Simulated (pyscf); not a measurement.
HO–SiH₃ → SiH₂ [singlet] + H₂O, a 1,1-elimination (singlet surface; H–Si, O–Si broken, H–O formed). Single points on ωB97X-D3(BJ)/def2-SVP structures (PySCF, gas phase). MP2 and CC: frozen core, UHF for open shells. ΔMP2 is the change of the MP2 total energy from the triple- to the quadruple-zeta basis. Energies in kcal/mol from the reactant's lowest minimum found.

Small-basis levels: PySCF, no dispersion term, spherical d functions. AM1 to PM7: differences of heats of formation from MOPAC. GFN2-xTB: tblite. Cost: rough CPU time at the saddle relative to B3LYP/6-31G*, from one job on a shared machine.

```csv
level,barrier,reaction energy,cost
HF/6-31G*,100.9,+75.4,0.08
BP86/6-31G*,70.1,+75.6,1
B3LYP/3-21G,66.0,+76.4,0.8
B3LYP/LANL2DZ,70.0,+66.7,0.7
M06-2X/6-31G*,81.5,+78.4,2
PBE/def2-SVP,67.0,+75.5,2
B3LYP/def2-SVP,75.7,+74.8,1
GFN2-xTB,88.7,+88.6,–
AM1,74.2,+70.6,–
PM3,78.4,+82.1,–
PM6,79.3,+85.1,–
PM7,74.4,+88.2,–
CCSD(T)/def2-TZVPP + ΔMP2(QZVPP),82.5,+75.3,–
```

Against the last row the barrier runs from -16.5 (B3LYP/3-21G) to +18.4 kcal/mol (HF/6-31G*); M06-2X/6-31G* happens to lie closest here (1.0 kcal/mol apart). At BP86/6-31G*, B3LYP/3-21G, PBE/def2-SVP, PM3, PM6, PM7 this geometry lies under one side, so the entry may be no barrier of that level: it is a single point on another level's saddle. CCSD(T)/def2-TZVPP + ΔMP2(QZVPP) has limits of its own. On the product side the descent ends in an adduct with a O–Si contact, 19.8 kcal/mol under the separated species and 23.3 kcal/mol under the saddle at ωB97X-D3(BJ)/def2-TZVP. What is counted as broken (O–Si) persists as a longer contact in the product adduct; parting that adduct is a step of its own. The same reactants have a lower exit, to HO–SiH: [singlet] + H₂ (barrier +66.9 kcal/mol at ωB97M-D3(BJ), against +81.3 kcal/mol here). This is the saddle that the search found; another between the same sides may lie lower. The CCSD(T) − MP2 part came from the unnamed code, without density fitting, on the same reference.
